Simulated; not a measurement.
GeS (Pnma, No. 62)

The numbers are results of r²SCAN0 (plane waves, PAW), not measurements.

Run with plane-wave cutoff 520 eV, 2×6×6 k mesh (along the axes of the cell as run), Fermi–Dirac smearing 0.01 eV, scalar-relativistic PAW data made under PBE.

Cell (relaxed with PBEsol):

```cif
data_Ge4S4
_chemical_formula_sum 'Ge4 S4'
_space_group_name_H-M_alt 'P 1'
_space_group_IT_number 1
_cell_length_a 10.29393
_cell_length_b 3.66256
_cell_length_c 4.15395
_cell_angle_alpha 90.000
_cell_angle_beta 90.000
_cell_angle_gamma 90.000
loop_
_space_group_symop_operation_xyz
  'x, y, z'
loop_
_atom_site_label
_atom_site_type_symbol
_atom_site_fract_x
_atom_site_fract_y
_atom_site_fract_z
_atom_site_occupancy
Ge1 Ge 0.88075 0.25000 0.37951 1
Ge2 Ge 0.11925 0.75000 0.62049 1
Ge3 Ge 0.61925 0.75000 0.87951 1
Ge4 Ge 0.38075 0.25000 0.12049 1
S1 S 0.64773 0.25000 0.49485 1
S2 S 0.35227 0.75000 0.50515 1
S3 S 0.85227 0.75000 0.99485 1
S4 S 0.14773 0.25000 0.00515 1
```

```
Item                                                      Value
-------------------------------------------  ------------------
band gap                                     2.12 eV (indirect)
smallest direct gap on the k points sampled             2.50 eV
```

Note: the cell comes from a level without a dispersion term, which matters for the spacing of layers, chains or molecules; cell and atoms aren't relaxed at this level (largest force component 0.35 eV/Å, pressure 1.2 GPa).

Spin–orbit coupling is not included.

Computed values are for the static lattice.

The program is a first-principles code.
